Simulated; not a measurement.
Basis-set extrapolation for `COCOC=O` (PBE0-D4/def2-TZVP geometry, frozen core, the Gaussian-basis code of the program). Multiplicity 1, RHF reference.

```tsv
	def2-TZVPP	def2-QZVPP
HF	-341.817766	-341.833529
MP2 correlation	-1.198028	-1.286651
CCSD(T) correlation	-1.274250	not run
```

Energies in hartree. Use E(X) = E(∞) + A·exp(−7.88·√X) for Hartree–Fock and E(X) = E(∞) + B·X^(−2.97) for correlation, with X = 3 and 4, and add CCSD(T) minus MP2 of the smaller set to the MP2 limit.

What is the CCSD(T) energy at the basis-set limit?

HF limit: -341.833529 + (-0.015763) × 0.13774 = -341.83570. MP2 limit: -1.286651 + (-0.088623) × 0.74074 = -1.35230. Higher-order term: -1.274250 − (-1.198028) = -0.07622. Total: -343.26422 hartree, 452.1 kJ/mol below CCSD(T)/def2-TZVPP.

Wall-clock times of runs on this molecule (12 atoms): PBE0-D4/def2-TZVPP single point, 2.1 s; CCSD(T)/def2-TZVPP single point, 2.5 min. They ran on 4 threads of Intel Xeon Platinum 8488C. The hosts were shared with other jobs. The program was a development build.
